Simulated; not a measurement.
Input file:

```yaml
crystal:
  periodic: [false, false, false]
  atoms:
    - {symbol: Ga, position_ang: [0.000000, -0.040877, 0.709707]}
    - {symbol: N, position_ang: [0.000000, 0.089387, -1.254874]}
    - {symbol: N, position_ang: [0.000000, 0.011680, -2.370926]}
    - {symbol: H, position_ang: [0.000000, 1.423157, 1.292326]}
basis:
  gaussian: {orbitals: cc-pVDZ}
magnetization: {spin_polarized: true, initial_magnetization: 2}
hamiltonian: {xc: {name: B2PLYP}}
correlation: {electrons: outside_noble_gas}
```

```sh
$ dft run in.yaml --threads 1 --pin off --events-out ev --progress --plain --max-ram 2393MiB
```

The program prints:

```
642 factors; integrals over basis functions are off by at most 7.8e-4 eV
mean field evaluation 1: about -55350.3915 eV, gradient 2.1e1 eV
mean field evaluation 2: about -55350.4685 eV, gradient 2.1e1 eV
mean field evaluation 4: about -55353.8679 eV, gradient 3.8e0 eV
mean field evaluation 8: about -55354.0221 eV, gradient 3.8e-1 eV
mean field evaluation 16: about -55354.0267 eV, gradient 3.5e-3 eV
mean field evaluation 32: about -55354.0195 eV, gradient 4.9e-1 eV
mean field -55354.02667349 eV, -2034.2229599438 hartree, gradient 6.9e-6 eV, S^2 2.019655; 1 other end points of the search recorded, 0 dependent functions left out
16 core orbitals not correlated, not the lowest: weight in the atoms' cores, before any rotation towards them, 0.984 or more for the frozen orbitals, at most 0.012 for the correlated occupied ones
reference -55354.02679282 eV, -2034.2229643292 hartree; 8, 6 occupied and 36, 38 virtual orbitals, 642 factors
second order -12.32553750 eV of doubles, -0.00000000 eV of singles
Total energy: -55357.35468794 eV, -2034.3452622193 hartree
```

Ran on 1 thread of Arm Neoverse V2, shared host: 3.9 s wall, 0.14 GiB peak host memory.
